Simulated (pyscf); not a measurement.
# Four-centre exchange: `[OH][BH][OH]` + `[CH4]` -> `[CH3][B]([OH])[OH]` + `[H][H]`

Gas phase, singlet surface, charge 0. Bonds broken: B2–H5, C7–H8. Bonds formed: B2–C7, H5–H8. Single points on ωB97X-D3(BJ)/def2-SVP structures (PySCF, gas phase).

Transition state (Å):

```xyz
11

O     -2.3957     0.2418     0.1086
B     -1.0458    -0.0636    -0.1779
O     -0.5177    -0.2043    -1.4805
H     -2.9928    -0.4676    -0.1434
H     -0.6753    -1.1509     0.5706
H     -0.9342    -0.9219    -1.9652
C     -0.0942     1.2008     0.5851
H     -0.2308    -0.2004     0.8220
H     -0.5482     1.9449    -0.0872
H      0.9903     1.1854     0.4098
H     -0.3362     1.4804     1.6201
```

One imaginary mode, 1323i cm⁻¹; descent along it reached the two sides named.

```tsv
bond	change	reactant side (Å)	saddle	product side
B2–H5	breaks	1.217	1.371	3.4
C7–H8	breaks	1.101	1.428	3.0
B2–C7	forms	3.5	1.757	1.576
H5–H8	forms	2.9	1.079	0.760
```

Electronic energies relative to the separated reactants (kcal/mol):

```tsv
level	barrier	reaction energy	reverse barrier
ωB97X-D3(BJ)/def2-TZVP	61.9	+5.0	56.9
PBE/def2-TZVP	55.2	+5.4	49.8
r²SCAN/def2-TZVP	57.0	+4.6	52.4
B3LYP-D3(BJ)/def2-TZVP	62.8	+5.8	56.9
PBE0-D3(BJ)/def2-TZVP	56.6	+5.0	51.6
M06-2X/def2-TZVP	61.9	+4.6	57.3
ωB97M-D3(BJ)/def2-TZVP	61.6	+5.3	56.4
HF/def2-TZVP	83.7	+9.6	74.1
```

With ωB97M-D3(BJ)/def2-TZVP energies and thermal terms (ideal gas, 1 atm, RRHO with modes under 100 cm⁻¹ raised to 100, one conformer; the methylboronic acid structure keeps a small imaginary mode, 19i cm⁻¹), in kcal/mol:

```tsv
T (K)	ΔH‡	ΔG‡	ΔH
298	60.0	69.4	+1.9
600	60.5	78.7	+3.4
900	61.3	87.7	+4.5
1200	62.2	96.3	+5.4
```

At the saddle there is also a short B–H contact that neither side keeps. This is the saddle that the search found; another between the same sides may lie lower.
